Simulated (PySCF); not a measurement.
Species: C5H12P (charge -1).
Z-matrix (Å and degrees, PBE0-D3(BJ)/def2-SVP geometry), rows numbered from 1:
```
C 
C   1  1.5303
C   2  1.5265  1  109.88
C   2  1.5273  1  109.97  3  -120.04
C   2  1.5565  1  109.49  3   120.09
P   5  1.8928  2  119.07  1  -179.89
H   1  1.1039  2  110.71  3   -59.75
H   1  1.1043  2  110.73  3  -178.91
H   1  1.1057  2  112.16  3    60.72
H   3  1.1043  2  107.93  1   174.78
H   3  1.1045  2  110.87  1    56.83
H   3  1.1049  2  111.83  1   -64.09
H   4  1.1050  2  111.95  1    66.45
H   4  1.1057  2  107.54  1  -172.23
H   4  1.1047  2  110.80  1   -54.35
H   5  1.1088  2  107.29  1   -52.53
H   5  1.1090  2  106.64  1    59.73
H   6  1.4463  5   95.28  2    82.79
```

Computed with PySCF at PBE0/pcSseg-1, non-relativistic, on one gas-phase PBE0-D3(BJ)/def2-SVP geometry that isn't relaxed in the solvent. The solvent is an IEF-PCM continuum (Bondi radii, 1.10 Å for H, scaled by 1.2). Only the electrostatic response of the medium enters.

```csv
run,E − E(gas) (kcal/mol),HOMO (eV),HOMO–LUMO gap (eV)
gas,0.00,1.09,3.81
P,-57.21,-3.76,5.31
Q,-58.50,-3.87,5.35
```

Q: The runs were made in acetone and methanol. Which run belongs to which solvent?

A: P = acetone, Q = methanol. The dielectric constants are 20.49 (acetone), 32.61 (methanol), and the energy falls further as ε rises. In this model the ground state sees the solvent through ε alone.

Q: How constant is the ratio of the lowering to 1 − 1/ε?

A: 
| solvent | 1 − 1/ε | E − E(gas) (kcal/mol) | ratio (kcal/mol) | polarisation term (kcal/mol) |
| --- | --- | --- | --- | --- |
| acetone | 0.951 | -57.21 | -60.1 | -61.62 |
| methanol | 0.969 | -58.50 | -60.4 | -63.22 |

The ratio changes by +0.4 % in size from acetone to methanol. The polarisation term is half the interaction of the solute with the induced surface charges.

Timing: 3 timed runs behind this (PBE0/pcSseg-1 NMR shielding; inputs of 18 atoms) took 16 to 22 s of wall time each, on one thread of Intel Xeon 6975P-C. The hosts were shared, so the times are rough.
